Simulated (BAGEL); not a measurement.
# HF/STO-3G (density fitting with cc-pvqz-jkfit) run of C3H9N (trimethylamine)

What is the energy change on altering one bond length of C3H9N (trimethylamine) at HF/STO-3G (density fitting with cc-pvqz-jkfit)? 

The calculation is run with BAGEL 1.2.2.

## 1. The system as given

C3H9N: 13 atoms, total charge 0, spin state singlet. SMILES: `CN(C)C`. Geometry: relaxed at PBE0-D4/def2-TZVP.

Bond lengths: C1–N2 1.442 Å, N2–C3 1.442 Å, N2–C4 1.442 Å, C1–H5 1.092 Å, C1–H6 1.093 Å, C1–H7 1.107 Å, C3–H8 1.092 Å, C3–H9 1.107 Å, C3–H10 1.093 Å, C4–H11 1.093 Å, C4–H12 1.092 Å, C4–H13 1.107 Å. Some angles: C1–N2–C3 111.4°, C1–N2–C4 111.4°, C3–N2–C4 111.4°, N2–C1–H5 109.9°, N2–C1–H6 109.9°, N2–C1–H7 112.8°, N2–C3–H8 109.9°, N2–C3–H9 112.8°, N2–C3–H10 109.9°, N2–C4–H11 109.9°.

## 2. The energy at HF/STO-3G (density fitting with cc-pvqz-jkfit)

The input, job.json:

```json
{ "bagel" : [

{
  "title" : "molecule",
  "basis" : "sto-3g",
  "df_basis" : "cc-pvqz-jkfit",
  "angstrom" : true,
  "geometry" : [
    { "atom" : "C", "xyz" : [      -0.522820,       1.005090,      -0.781840 ] },
    { "atom" : "N", "xyz" : [      -0.423100,      -0.035750,       0.211080 ] },
    { "atom" : "C", "xyz" : [       0.540710,       0.298330,       1.230230 ] },
    { "atom" : "C", "xyz" : [      -0.132100,      -1.313070,      -0.391410 ] },
    { "atom" : "H", "xyz" : [      -1.297590,       0.752880,      -1.509620 ] },
    { "atom" : "H", "xyz" : [      -0.798390,       1.949050,      -0.305860 ] },
    { "atom" : "H", "xyz" : [       0.423440,       1.164740,      -1.332900 ] },
    { "atom" : "H", "xyz" : [       0.266300,       1.241860,       1.707720 ] },
    { "atom" : "H", "xyz" : [       1.567650,       0.404010,       0.831750 ] },
    { "atom" : "H", "xyz" : [       0.555960,      -0.478890,       1.997860 ] },
    { "atom" : "H", "xyz" : [      -0.906730,      -1.567240,      -1.118670 ] },
    { "atom" : "H", "xyz" : [      -0.117020,      -2.091720,       0.374760 ] },
    { "atom" : "H", "xyz" : [       0.843690,      -1.329290,      -0.913080 ] }
  ]
},

{
  "title" : "hf"
},

{
  "title" : "print",
  "file" : "orbitals.molden",
  "orbitals" : true
}

]}
```

The run is started by

```console
$ BAGEL_NUM_THREADS=1 BAGEL job.json > job.out
```

Log:

```text
* using 1 threads per process

  ===============================================================
  ===============================================================

  *** Geometry ***

  { "atom" : "C", "xyz" : [     -0.987987,      1.899345,     -1.477463 ] },
  { "atom" : "N", "xyz" : [     -0.799543,     -0.067558,      0.398883 ] },
  { "atom" : "C", "xyz" : [      1.021794,      0.563762,      2.324798 ] },
  { "atom" : "C", "xyz" : [     -0.249633,     -2.481343,     -0.739658 ] },
  { "atom" : "H", "xyz" : [     -2.452090,      1.422737,     -2.852768 ] },
  { "atom" : "H", "xyz" : [     -1.508738,      3.683171,     -0.577992 ] },
  { "atom" : "H", "xyz" : [      0.800186,      2.201040,     -2.518816 ] },
  { "atom" : "H", "xyz" : [      0.503234,      2.346775,      3.227123 ] },
  { "atom" : "H", "xyz" : [      2.962429,      0.763468,      1.571780 ] },
  { "atom" : "H", "xyz" : [      1.050612,     -0.904971,      3.775408 ] },
  { "atom" : "H", "xyz" : [     -1.713471,     -2.961654,     -2.113980 ] },
  { "atom" : "H", "xyz" : [     -0.221136,     -3.952778,      0.708194 ] },
  { "atom" : "H", "xyz" : [      1.594343,     -2.511994,     -1.725471 ] },

  Number of auxiliary basis functions:      883

  Since a DF basis is specified, we compute 2- and 3-index integrals:
    o Being stored without compression. Storage requirement is 0.006 GB

  Number of basis functions:       29
  Number of electrons      :       34

    * METHOD: MOLECULE                             0.68

  *** RHF ***

  === Nuclear Repulsion ===
   139.2860301424

      * DIIS with orbital gradients will be used.

  === RHF iteration (sto-3g) ===
      0       -171.15370072          0.01005395           0.03
      1       -171.18504156          0.00250980           0.03
      2       -171.18717995          0.00069316           0.03
      3       -171.18739232          0.00007804           0.03
      4       -171.18739703          0.00002671           0.03
      5       -171.18739761          0.00000265           0.03
      6       -171.18739762          0.00000059           0.03
      7       -171.18739762          0.00000007           0.03
      8       -171.18739762          0.00000001           0.03
      9       -171.18739762          0.00000000           0.03
    * SCF iteration converged.

    * Permanent dipole moment:
           (   -0.341307,    -0.028847,     0.170267) a.u.

    * METHOD: HF                                   0.42

    * METHOD: PRINT                                0.00

  ===============================================================
```

Wall time 1.3 s (1 thread of Arm Neoverse V2, shared host); peak memory 0.082 GiB.

## 3. The distorted shape at the same level

The input, job.json:

```json
{ "bagel" : [

{
  "title" : "molecule",
  "basis" : "sto-3g",
  "df_basis" : "cc-pvqz-jkfit",
  "angstrom" : "true",
  "geometry" : [
    { "atom" : "C", "xyz" : [      -0.481651,       0.863534,      -0.853477 ] },
    { "atom" : "N", "xyz" : [      -0.381931,      -0.177306,       0.139443 ] },
    { "atom" : "C", "xyz" : [       0.581879,       0.156774,       1.158593 ] },
    { "atom" : "C", "xyz" : [      -0.090931,      -1.454626,      -0.463047 ] },
    { "atom" : "H", "xyz" : [      -1.256421,       0.611324,      -1.581257 ] },
    { "atom" : "H", "xyz" : [      -0.757221,       1.807494,      -0.377497 ] },
    { "atom" : "H", "xyz" : [       0.464609,       1.023184,      -1.404537 ] },
    { "atom" : "H", "xyz" : [       0.266300,       1.241860,       1.707720 ] },
    { "atom" : "H", "xyz" : [       1.608819,       0.262454,       0.760113 ] },
    { "atom" : "H", "xyz" : [       0.597129,      -0.620446,       1.926223 ] },
    { "atom" : "H", "xyz" : [      -0.865561,      -1.708796,      -1.190307 ] },
    { "atom" : "H", "xyz" : [      -0.075851,      -2.233276,       0.303123 ] },
    { "atom" : "H", "xyz" : [       0.884859,      -1.470846,      -0.984717 ] }
  ]
},

{ "title" : "hf" },

{ "title" : "print", "file" : "orbitals.molden", "orbitals" : "true" }

]}
```

The run is started by

```console
$ BAGEL_NUM_THREADS=1 BAGEL job.json > job.out
```

Log:

```text
* using 1 threads per process

  ===============================================================
  ===============================================================

  *** Geometry ***

  { "atom" : "C", "xyz" : [     -0.910188,      1.631843,     -1.612838 ] },
  { "atom" : "N", "xyz" : [     -0.721745,     -0.335060,      0.263509 ] },
  { "atom" : "C", "xyz" : [      1.099592,      0.296260,      2.189423 ] },
  { "atom" : "C", "xyz" : [     -0.171835,     -2.748845,     -0.875032 ] },
  { "atom" : "H", "xyz" : [     -2.374292,      1.155235,     -2.988143 ] },
  { "atom" : "H", "xyz" : [     -1.430940,      3.415669,     -0.713366 ] },
  { "atom" : "H", "xyz" : [      0.877984,      1.933538,     -2.654190 ] },
  { "atom" : "H", "xyz" : [      0.503234,      2.346775,      3.227123 ] },
  { "atom" : "H", "xyz" : [      3.040227,      0.495966,      1.436405 ] },
  { "atom" : "H", "xyz" : [      1.128410,     -1.172473,      3.640034 ] },
  { "atom" : "H", "xyz" : [     -1.635673,     -3.229156,     -2.249354 ] },
  { "atom" : "H", "xyz" : [     -0.143338,     -4.220280,      0.572819 ] },
  { "atom" : "H", "xyz" : [      1.672141,     -2.779496,     -1.860845 ] },

  Number of auxiliary basis functions:      883

  Since a DF basis is specified, we compute 2- and 3-index integrals:
    o Being stored without compression. Storage requirement is 0.006 GB

  Number of basis functions:       29
  Number of electrons      :       34

    * METHOD: MOLECULE                             0.68

  *** RHF ***

  === Nuclear Repulsion ===
   138.6657306906

      * DIIS with orbital gradients will be used.

  === RHF iteration (sto-3g) ===
      0       -171.13333792          0.01037300           0.04
      1       -171.16634995          0.00264845           0.04
      2       -171.16863744          0.00072131           0.04
      3       -171.16886604          0.00007768           0.04
      4       -171.16887061          0.00002665           0.04
      5       -171.16887117          0.00000286           0.04
      6       -171.16887118          0.00000061           0.04
      7       -171.16887118          0.00000008           0.04
      8       -171.16887118          0.00000002           0.04
      9       -171.16887118          0.00000000           0.04
    * SCF iteration converged.

    * Permanent dipole moment:
           (   -0.342935,    -0.008578,     0.186580) a.u.

    * METHOD: HF                                   0.49

    * METHOD: PRINT                                0.00

  ===============================================================
```

It took 1.3 s on 1 thread of Arm Neoverse V2, shared host; peak memory 0.082 GiB.

## 4. What came out

Level: HF/STO-3G (density fitting with cc-pvqz-jkfit).

| quantity | value |
| --- | --- |
| first shape: total energy | -171.18740 Eh |
| first shape: dipole moment | 0.97 D |
| first shape: HOMO energy | -7.75 eV |
| first shape: LUMO energy | 16.74 eV |
| first shape: HOMO–LUMO gap | 24.49 eV |
| distorted shape: total energy | -171.16887 Eh |
| distorted shape: dipole moment | 0.99 D |
| distorted shape: HOMO energy | -7.75 eV |
| distorted shape: LUMO energy | 14.83 eV |
| distorted shape: HOMO–LUMO gap | 22.58 eV |
| energy change with the C3–H8 bond stretched from 1.092 to 1.256 Å | 0.504 eV |

With the C3–H8 bond stretched from 1.092 to 1.256 Å the energy rises by 0.50 eV (11.6 kcal/mol). The first shape isn't relaxed at this level, so the change isn't measured from a minimum. The minimal basis adds a large error of its own.
